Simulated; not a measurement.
The input, for the program:

```yaml
crystal:
  periodic: [false, false, false]
  atoms:
    - {symbol: Sn, position_ang: [-0.000663, 0.000662, 0.000654]}
    - {symbol: H, position_ang: [0.978111, 0.987830, 0.985782]}
    - {symbol: H, position_ang: [-0.989638, -0.979205, 0.982879]}
    - {symbol: H, position_ang: [-0.979056, 0.980875, -0.991772]}
    - {symbol: H, position_ang: [1.068689, -1.067521, -1.053917]}
basis:
  gaussian: {orbitals: def2-TZVPP}
hamiltonian: {xc: {name: wB97M-V}}
output: {forces: true, orbitals: {seedname: orbitals}}
```

```sh
$ dft run in.yaml --threads 1 --pin off --events-out ev --progress --plain --max-ram 2816MiB --backend cpu
```

The program prints:

```
  # Of w^i u^j: cxij and so on, Table III.
  gx(w, u) = 1 - cx + cx01*u + cx10*w
  gss(w, u) = css00 + css04*u^4 + css10*w + css20*w^2 + css43*w^4*u^3
  gos(w, u) = cos00 + cos10*w + (cos20 + cos21*u)*w^2 + (cos60 + cos61*u)*w^6
      + integral(e_c_pw_mod_opposite_spin*gos(b97_w_opposite, b97_u_opposite)) + vv10(b, c)
668 factors; their error is unknown
171 factors; integrals over basis functions are off by at most 1.1e-5 eV
mean field evaluation 1: about -5893.5828 eV, gradient 8.3e0 eV
mean field evaluation 2: about -5893.7409 eV, gradient 4.2e0 eV
mean field evaluation 4: about -5893.7700 eV, gradient 1.1e-1 eV
mean field evaluation 8: about -5893.8158 eV, gradient 2.5e-2 eV
mean field -5893.81576748 eV, -216.5937344829 hartree, gradient 4.6e-5 eV, S^2 0.000000; 0 other end points of the search recorded, 0 dependent functions left out
the calculation of the forces begins
reference -5893.81582349 eV, -216.5937365415 hartree; 13, 13 occupied and 93, 93 virtual orbitals, 668 factors
Total energy: -5893.81582349 eV, -216.5937365415 hartree
Atom 0 at    -0.000663     0.000662     0.000654 Å, force     0.794211    -0.793343    -0.783294 eV/Å
Atom 1 at     0.978111     0.987830     0.985782 Å, force    -0.037767    -0.088393    -0.087952 eV/Å
Atom 2 at    -0.989638    -0.979205     0.982879 Å, force     0.088536     0.037865    -0.087765 eV/Å
Atom 3 at    -0.979056     0.980875    -0.991772 Å, force     0.087907    -0.087996     0.039028 eV/Å
Atom 4 at     1.068689    -1.067521    -1.053917 Å, force    -0.932887     0.931868     0.919983 eV/Å
Dipole moment:    -0.033212     0.033175     0.032753 e Å
```

Forces (eV/Å):
```
Sn   0.794 -0.793 -0.783
H   -0.038 -0.088 -0.088
H    0.089  0.038 -0.088
H    0.088 -0.088  0.039
H   -0.933  0.932  0.920
```

Ran on 1 thread of AMD EPYC 7R13, shared host: 4.3 s wall, 0.25 GiB peak host memory.
